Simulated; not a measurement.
**doublet BCl+: levels of theory compared**

We compute a comparison of 6 runs (U-wB97X/STO-3G, UB2PLYP/STO-3G, UCAM-B3LYP/STO-3G, USVWN5/STO-3G, RPA@PBE/STO-3G, UCCSDT(Q)/STO-3G) of doublet BCl+. 

Program for the calculation: unnamed code.

41 further runs of the same task are left out: 1 that didn't finish, 40 set aside as unsound or not needed.

## Step 1: The molecule

BCl+: 2 atoms, total charge +1, spin state doublet. As SMILES of the parent species, `[B]Cl`. The shape is that of a GFN2-xTB optimisation. That shape belongs to the parent species and isn't relaxed for this state.

Bond lengths: B1–Cl2 1.579 Å.

## Step 2: The energy at U-wB97X/STO-3G (run 1)

Input file run.yaml:

```yaml
crystal:
  periodic: [false, false, false]
  atoms:
    - {symbol: B, position_ang: [0.000000, 0.000000, 0.000000]}
    - {symbol: Cl, position_ang: [0.000000, 0.000000, 1.578530]}
basis:
  gaussian: {orbitals: STO-3G}
total_charge: 1
magnetization: {spin_polarized: true, initial_magnetization: 1}
hamiltonian: {xc: {name: wB97X}}
accuracy: high
```

Command:

```console
$ dft run run.yaml --threads 1 --pin off --max-ram 2610MiB --events-out events.jsonl --progress --plain --runs-dir runs
```

Standard output:

```text
Warning: RAYON_NUM_THREADS=1 ignored (pool sized by the plan → 1); use --threads N
Functional definition: wB97X
  name "wB97X"
  parameter omega = 0.3/bohr
  parameter cx = 0.157706
  parameter cx1 = 0.726479
  parameter cx2 = 1.04760
  parameter cx3 = -5.70635
  parameter cx4 = 13.2794
  parameter css1 = -4.33879
  parameter css2 = 18.2308
  parameter css3 = -31.7430
  parameter css4 = 17.2901
  parameter cos1 = 2.37031
  parameter cos2 = -11.3995
  parameter cos3 = 6.58405
  parameter cos4 = -3.78132
  exchange = spin_sum(e_x_unif_sr(omega)*poly(b97_u_x, 1 - cx, cx1, cx2, cx3, cx4)) + cx*exact_x_sr(omega)
      + exact_x_lr(omega)
  correlation = spin_sum(e_c_pw_same_spin*poly(b97_u_same, 1, css1, css2, css3, css4))
      + integral(e_c_pw_opposite_spin*poly(b97_u_opposite, 1, cos1, cos2, cos3, cos4))
224 factors; integrals over basis functions are off by at most 2.2e-8 eV
97 factors; integrals over basis functions are off by at most 6.3e-10 eV
mean field evaluation 1: about -13039.0235 eV, gradient 1.7e1 eV
mean field evaluation 2: about -13040.5013 eV, gradient 1.6e1 eV
mean field evaluation 4: about -13042.3407 eV, gradient 3.7e-1 eV
mean field evaluation 8: about -13042.3391 eV, gradient 1.4e-2 eV
mean field evaluation 16: about -13042.3391 eV, gradient 5.8e-7 eV
mean field -13042.33908444 eV, -479.2971209383 hartree, gradient 2.0e-8 eV, S^2 0.760666; 0 other end points of the search recorded, 0 dependent functions left out
reference -13042.33908367 eV, -479.2971209099 hartree; 11, 10 occupied and 3, 4 virtual orbitals, 224 factors
Total energy: -13042.33908367 eV, -479.2971209099 hartree
```

It took 4.5 s on 1 thread of Intel Xeon Platinum 8375C at 2.90GHz (Ice Lake), shared host; peak memory 0.27 GiB.

## Step 3: A single-point energy at UB2PLYP/STO-3G (run 2)

Input file input.yaml:

```yaml
crystal:
  periodic: [false, false, false]
  atoms:
    - {symbol: B, position_ang: [0.000000, 0.000000, 0.000000]}
    - {symbol: Cl, position_ang: [0.000000, 0.000000, 1.578530]}
basis:
  gaussian:
    orbitals: STO-3G
total_charge: 1
magnetization:
  spin_polarized: true
  initial_magnetization: 1
hamiltonian:
  xc: {name: B2PLYP}
correlation:
  frozen_orbitals: {B: 1, Cl: 5}
accuracy: high
```

Command:

```console
$ dft run input.yaml --threads 1 --pin off --max-ram 2610MiB --events-out events.jsonl --progress --plain --runs-dir runs
```

Standard output, shortened:

```text
Warning: RAYON_NUM_THREADS=1 ignored (pool sized by the plan → 1); use --threads N
Functional definition: B2PLYP
  name "B2PLYP"
[...]
224 factors; integrals over basis functions are off by at most 2.2e-8 eV
[...]
mean field -13036.85449260 eV, -479.0955659058 hartree, gradient 5.4e-8 eV, S^2 0.759702; 0 other end points of the search recorded, 0 dependent functions left out
6 core orbitals not correlated: weight in the atoms' cores, before any rotation towards them, 1.000 or more for the frozen orbitals, at most 0.000 for the correlated occupied ones
reference -13036.85450649 eV, -479.0955664160 hartree; 5, 4 occupied and 3, 4 virtual orbitals, 224 factors
second order -1.74387858 eV of doubles, -0.00000000 eV of singles
Total energy: -13037.32535370 eV, -479.1128697321 hartree
```

It took 0.72 s on 1 thread of Intel Xeon Platinum 8375C at 2.90GHz (Ice Lake), shared host; peak memory 0.12 GiB.

Run 3 isn't shown in full; the table further down has it.

## Step 4: The energy at USVWN5/STO-3G (run 4)

Input file run.yaml:

```yaml
crystal:
  periodic: [false, false, false]
  atoms:
    - {symbol: B, position_ang: [0.000000, 0.000000, 0.000000]}
    - {symbol: Cl, position_ang: [0.000000, 0.000000, 1.578530]}
basis:
  gaussian:
    orbitals: STO-3G
total_charge: 1
magnetization:
  spin_polarized: true
  initial_magnetization: 1
hamiltonian:
  xc: {name: SVWN5}
accuracy: high
```

Command:

```console
$ dft run run.yaml --threads 1 --pin off --max-ram 2610MiB --events-out events.jsonl --progress --plain --runs-dir runs
```

Standard output:

```text
Warning: RAYON_NUM_THREADS=1 ignored (pool sized by the plan → 1); use --threads N
Functional definition: SVWN5
  name "SVWN5"
  exchange = slater_x
  correlation = vwn5_c
224 factors; integrals over basis functions are off by at most 2.2e-8 eV
mean field evaluation 1: about -12990.0411 eV, gradient 1.7e1 eV
mean field evaluation 2: about -12952.0507 eV, gradient 8.3e1 eV
mean field evaluation 4: about -12993.0676 eV, gradient 9.8e-1 eV
mean field evaluation 8: about -12993.0568 eV, gradient 8.2e-4 eV
mean field evaluation 16: about -12993.0568 eV, gradient 1.2e-8 eV
mean field -12993.05684656 eV, -477.4860321010 hartree, gradient 1.2e-8 eV, S^2 0.761713; 0 other end points of the search recorded, 0 dependent functions left out
reference -12993.05684790 eV, -477.4860321500 hartree; 11, 10 occupied and 3, 4 virtual orbitals, 224 factors
Total energy: -12993.05684790 eV, -477.4860321500 hartree
```

It took 0.38 s on 1 thread of Intel Xeon Platinum 8375C at 2.90GHz (Ice Lake), shared host.

Run 5 isn't shown in full; the table further down has it.

## Step 5: A single-point energy at UCCSDT(Q)/STO-3G (run 6)

Changes to run.yaml since step 4:

```diff
@@ -8,3 +8,2 @@
     orbitals: STO-3G
-total_charge: 1
 magnetization:
@@ -12,4 +11,8 @@
   initial_magnetization: 1
-hamiltonian:
-  xc: {name: SVWN5}
+correlation:
+  method: ccsdt_q
+  frozen_orbitals: {B: 1, Cl: 5}
+total_charge: 1
 accuracy: high
+scf:
+  omitted_lower_state_checks: [cluster_reference, increment]
```

Command:

```console
$ dft run run.yaml --threads 1 --pin off --max-ram 2610MiB --events-out events.jsonl --progress --plain --runs-dir runs
```

Standard output:

```text
Warning: RAYON_NUM_THREADS=1 ignored (pool sized by the plan → 1); use --threads N
[... 11 lines left out ...]
6 core orbitals not correlated: weight in the atoms' cores, before any rotation towards them, 1.000 or more for the frozen orbitals, at most 0.000 for the correlated occupied ones
[... 28 lines left out ...]
Total energy: -13024.27309852 eV, -478.6332082013 hartree
Checks for a lower state left out: cluster_reference, increment
```

Wall time 1.4 s (1 thread of Intel Xeon Platinum 8375C at 2.90GHz (Ice Lake), shared host).

## Step 6: All runs side by side

```
run              level  frozen core orbitals  energy (Eh)   ⟨S²⟩  wall time
  1     U-wB97X/STO-3G                     –  -479.297121  0.761      4.5 s
  2     UB2PLYP/STO-3G                     6  -479.112870  0.760     0.72 s
  3  UCAM-B3LYP/STO-3G                     –  -479.261128  0.758     0.95 s
  4      USVWN5/STO-3G                     –  -477.486032  0.762     0.38 s
  5     RPA@PBE/STO-3G                     6  -478.663633  0.762     0.79 s
  6   UCCSDT(Q)/STO-3G                     6  -478.633208  0.766      1.4 s
```

## Step 7: Results

| quantity | value |
| --- | --- |
| run 6: total energy | -478.63321 Eh |
| run 6: correlation energy (6 core orbitals frozen) | -57.7 mEh |
| run 6: ⟨S²⟩ of the reference determinant | 0.766 |
| run 6: T1 diagnostic | 0.025 |

In words: Totals of different functionals can't be ranked against each other. In runs 1, 2, 3, 4, 5, 6 the basis is minimal, so the values are rough. All runs together took 8.8 s, the longest 4.5 s.
